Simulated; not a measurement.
in.yaml

```yaml
crystal:
  periodic: [false, false, false]
  atoms:
    - {symbol: N, position_ang: [0.000000, -0.174340, 0.465094]}
    - {symbol: Na, position_ang: [0.000000, -0.363049, -1.671120]}
    - {symbol: H, position_ang: [0.000000, 0.537389, 1.206026]}
basis:
  gaussian: {orbitals: 6-31G}
magnetization: {spin_polarized: false, initial_magnetization: 1}
correlation: {method: fic_mrcisd_q, electrons: outside_noble_gas, active_space: {window: {electrons: 1, orbitals: 4}, states: [{multiplicity: 2, weights: [1, 1, 0.5]}]}}
```

```sh
$ dft run in.yaml --threads 1 --pin off --events-out ev --progress --plain --max-ram 2393MiB
```

Log:

```
503 factors; integrals over basis functions are off by at most 1.3e-7 eV
mean field evaluation 1: about -5897.0241 eV, gradient 2.6e1 eV
mean field evaluation 2: about -5897.0538 eV, gradient 2.6e1 eV
mean field evaluation 4: about -5898.4214 eV, gradient 8.6e0 eV
mean field evaluation 8: about -5898.7589 eV, gradient 7.4e-1 eV
mean field evaluation 16: about -5898.7684 eV, gradient 1.1e-5 eV
mean field evaluation 32: about -5898.6570 eV, gradient 2.3e-1 eV
mean field evaluation 64: about -5898.6470 eV, gradient 2.5e-3 eV
mean field -5898.76843422 eV, -216.7757416287 hartree, gradient 1.3e-6 eV, S^2 0.750000; 6 other end points of the search recorded, 0 dependent functions left out
reference -5898.76843422 eV, -216.7757416287 hartree; 10, 9 occupied and 14, 15 virtual orbitals, 503 factors
state -5898.04849851 eV, -216.7492844794 hartree
state -5895.73952097 eV, -216.6644311200 hartree
state -5894.17409828 eV, -216.6069028972 hartree
contracted CI cycle   1: correlation 0.00000000 eV, 0.0000000000 hartree, residual 1.45e1 eV
contracted CI cycle   2: correlation -3.11579681 eV, -0.1145034208 hartree, residual 2.92e0 eV
contracted CI cycle   3: correlation -3.32430372 eV, -0.1221659084 hartree, residual 8.01e-1 eV
...
state -5898.04849851 eV, -216.7492844794 hartree; corrected -5901.82276856 eV, -216.8879863453 hartree
...
state -5895.73952097 eV, -216.6644311200 hartree; corrected -5898.62791215 eV, -216.7705775378 hartree
...
contracted CI cycle 291: correlation -2.50481748 eV, -0.0920503445 hartree, residual 1.15e0 eV
contracted CI cycle 292: correlation -2.58544815 eV, -0.0950134672 hartree, residual 1.12e0 eV
contracted CI cycle 293: correlation -2.75901016 eV, -0.1013917531 hartree, residual 1.95e0 eV
contracted CI cycle 294: correlation -2.14867382 eV, -0.0789623065 hartree, residual 2.43e0 eV
contracted CI cycle 295: correlation -2.32953869 eV, -0.0856089680 hartree, residual 1.40e0 eV
contracted CI cycle 296: correlation -2.50504085 eV, -0.0920585532 hartree, residual 1.82e0 eV
contracted CI cycle 297: correlation -2.85332545 eV, -0.1048577763 hartree, residual 2.66e0 eV
contracted CI cycle 298: correlation -1.92735567 eV, -0.0708290143 hartree, residual 2.69e0 eV
contracted CI cycle 299: correlation -2.15833532 eV, -0.0793173599 hartree, residual 1.80e0 eV
contracted CI cycle 300: correlation -2.35604406 eV, -0.0865830221 hartree, residual 2.09e0 eV
state -5894.17409828 eV, -216.6069028972 hartree; corrected -5897.78744761 eV, -216.7396910358 hartree
WARN: 1 active orbitals are nearly empty or full. The corrections depend on them more than the energy does, and are more stable in an active space without them
WARN: the results are in doubt because the states' residual is 2.1e0 eV, above 1.3e-3 eV
Total energy: -5899.73776180 eV, -216.8113637604 hartree
In doubt: the states' residual is 2.1e0 eV, above 1.3e-3 eV
```

The run gave no result to rely on (not converged).

Ran on 1 thread of Arm Neoverse V1, shared host: 3.7 s wall, 0.08 GiB peak host memory.
